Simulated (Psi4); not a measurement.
**NO2F (nitryl fluoride) at MP4/cc-pVDZ (ZORA, density fitting)**

What is the energy change on altering one bond length of NO2F (nitryl fluoride) at MP4/cc-pVDZ (ZORA, density fitting)? The job is set up through a Python script.

The results are computed with Psi4 1.11.

3 further runs of the same task are left out: 1 that didn't finish, 2 set aside as unsound or not needed.

**1. The structure to begin with**

The species is NO2F (4 atoms), meant as a singlet with charge 0. As SMILES, `O=[N+]([O-])F`. Geometry: relaxed at GFN2-xTB.

Bond lengths: O1–N2 1.145 Å, N2–O3 1.145 Å. Angles: O1–N2–O3 140.2°. A long bond or contact: N2–F4 1.545 Å.

**2. The energy at MP4/cc-pVDZ (ZORA, density fitting)**

Contents of run.py:

```python
import psi4

psi4.set_memory('1600 MB')
psi4.set_num_threads(1)
psi4.set_output_file('output.dat', False)

molecule = psi4.geometry("""
0 1
O      0.35666691     0.88051789     2.10829185
N      0.20732185    -0.18564669     0.23058438
O      0.89860257    -2.01098985    -0.70492454
F     -1.46259133     1.31611866    -1.63395169
units bohr
no_reorient
no_com
""")

psi4.set_options({
    'scf_type': 'df',
    'freeze_core': True,
    'relativistic': 'zora',
})

E = psi4.energy('mp4/cc-pVDZ', molecule=molecule)
print('E =', round(E, 9))
```

Launch:

```
$ python run.py
```

output.dat, shortened:

```text
[...]
  Running in c1 symmetry.
[...]
  Nuclear repulsion =  123.467880134202574
[...]
  Multiplicity = 1
[...]
  Nalpha       = 16
  Nbeta        = 16
[...]
    Number of basis functions: 56
[...]
   @DF-RHF iter   1:  -303.54773236307261   -2.66939e-01   1.35684e-02 ADIIS/DIIS
[...]
   @DF-RHF iter  13:  -303.75945721702277   -2.38742e-12   4.96403e-09 DIIS
[...]
    Orbital Energies [Eh]
    ---------------------
    Doubly Occupied:
       1A    -26.386183     2A    -20.740841     3A    -20.740773
       4A    -16.015236     5A     -1.777233     6A     -1.578924
       7A     -1.577484     8A     -0.960241     9A     -0.871862
      10A     -0.853382    11A     -0.834172    12A     -0.678156
      13A     -0.652473    14A     -0.575215    15A     -0.563506
      16A     -0.555451
[...]
  @DF-RHF Final Energy:  -303.75945721702277
   => Energetics <=
    Nuclear Repulsion Energy =            123.4678801342025736
    One-Electron Energy =                -663.7324091044930583
    Two-Electron Energy =                 236.5050717532677140
    Total Energy =                       -303.7594572170227707
[...]
 Multipole Moments:
 ------------------------------------------------------------------------------------
     Multipole            Electronic (a.u.)      Nuclear  (a.u.)        Total (a.u.)
 ------------------------------------------------------------------------------------
 L = 1.  Multiply by 2.5417464519 to convert [e a0] to [Debye]
 Dipole X            :          1.9249531           -1.6699132            0.2550399
 Dipole Y            :         -1.7304971            1.5017654           -0.2287317
 Dipole Z            :          2.1486210           -1.8645361            0.2840849
 Magnitude           :                                                    0.4450481
[...]
      * MP2 total energy:                   -304.517798228886
[...]
      * MP3 total energy:                   -304.488817419205
[...]
```

The script printed:

```text
E = -304.546267299
```

Wall time 6.6 s (1 thread of Intel Xeon 6975P-C (Granite Rapids), shared host); peak memory 0.37 GiB.

**3. The distorted shape at the same level**

Contents of fno2.xyz:

```xyz
4
FNO2
O      0.220351     0.691616     1.513098
N      0.109710    -0.098240     0.122020
O      0.475520    -1.064170    -0.373030
F     -0.773970     0.696460    -0.864650
```

Contents of job.py:

```python
import psi4

psi4.set_memory(1600000000)
psi4.set_num_threads(1)
psi4.core.set_output_file('psi4.out', False)

with open('fno2.xyz') as f:
    atoms = ''.join(f.readlines()[2:])
geom = psi4.geometry('0 1\n' + atoms + 'no_reorient\nno_com')

psi4.set_options({
    'scf_type': 'df',
    'freeze_core': True,
    'relativistic': 'zora',
})

energy_value, wavefunction = psi4.energy('mp4/cc-pVDZ', molecule=geom, return_wfn=True)
print(f'mp4/cc-pVDZ energy: {energy_value:.10f} Eh')
for k, v in sorted(psi4.core.scalar_variables().items()):
    print(f'{k:45s} {v:18.10f}')
```

Launch:

```
$ python job.py
```

psi4.out, shortened:

```text
[...]
  Running in c1 symmetry.
[...]
  Nuclear repulsion =  111.005642397965161
[...]
  Multiplicity = 1
[...]
  Nalpha       = 16
  Nbeta        = 16
[...]
    Number of basis functions: 56
[...]
   @DF-RHF iter   1:  -303.24418938093430   -9.42708e-01   1.62061e-02 DIIS/ADIIS
[...]
   @DF-RHF iter  18:  -303.65727342580379   -3.41061e-12   6.86768e-09 DIIS
[...]
    Orbital Energies [Eh]
    ---------------------
    Doubly Occupied:
       1A    -26.409556     2A    -20.823458     3A    -20.691241
       4A    -15.974652     5A     -1.740995     6A     -1.594654
       7A     -1.309552     8A     -1.012914     9A     -0.840181
      10A     -0.811863    11A     -0.786268    12A     -0.668964
      13A     -0.659541    14A     -0.563695    15A     -0.532054
      16A     -0.526550
[...]
  @DF-RHF Final Energy:  -303.65727342580379
   => Energetics <=
    Nuclear Repulsion Energy =            111.0056423979651612
    One-Electron Energy =                -639.4335555512116116
    Two-Electron Energy =                 224.7706397274426422
    Total Energy =                       -303.6572734258037940
[...]
 Multipole Moments:
 ------------------------------------------------------------------------------------
     Multipole            Electronic (a.u.)      Nuclear  (a.u.)        Total (a.u.)
 ------------------------------------------------------------------------------------
 L = 1.  Multiply by 2.5417464519 to convert [e a0] to [Debye]
 Dipole X            :          1.4700892           -1.1920241            0.2780650
 Dipole Y            :         -5.5624835            4.9133408           -0.6491426
 Dipole Z            :         -4.4020911            4.1438557           -0.2582354
 Magnitude           :                                                    0.7519254
[...]
      * MP2 total energy:                   -304.392837088952
[...]
      * MP3 total energy:                   -304.378368186372
[...]
```

Run time: 6.6 s. Hardware: 1 thread of Intel Xeon 6975P-C (Granite Rapids), shared host; peak memory 0.37 GiB.

**4. Outcome**

At MP4/cc-pVDZ (ZORA, density fitting), 4 core orbitals frozen:

| quantity | value |
| --- | --- |
| first shape: total energy | -304.54627 Eh |
| first shape: HOMO energy (Hartree–Fock orbitals) | -15.11 eV |
| first shape: LUMO energy (Hartree–Fock orbitals) | 2.19 eV |
| first shape: HOMO–LUMO gap (Hartree–Fock orbitals) | 17.31 eV |
| first shape: correlation energy (4 core orbitals frozen) | -786.8 mEh |
| distorted shape: total energy | -304.44269 Eh |
| distorted shape: HOMO energy (Hartree–Fock orbitals) | -14.33 eV |
| distorted shape: LUMO energy (Hartree–Fock orbitals) | 0.36 eV |
| distorted shape: HOMO–LUMO gap (Hartree–Fock orbitals) | 14.69 eV |
| distorted shape: correlation energy (4 core orbitals frozen) | -785.4 mEh |
| energy change with the O1–N2 bond stretched from 1.145 to 1.603 Å | 2.819 eV |

In words: With the O1–N2 bond stretched from 1.145 to 1.603 Å the energy rises by 2.82 eV (65 kcal/mol). The first shape isn't relaxed at this level, so the change isn't measured from a minimum.
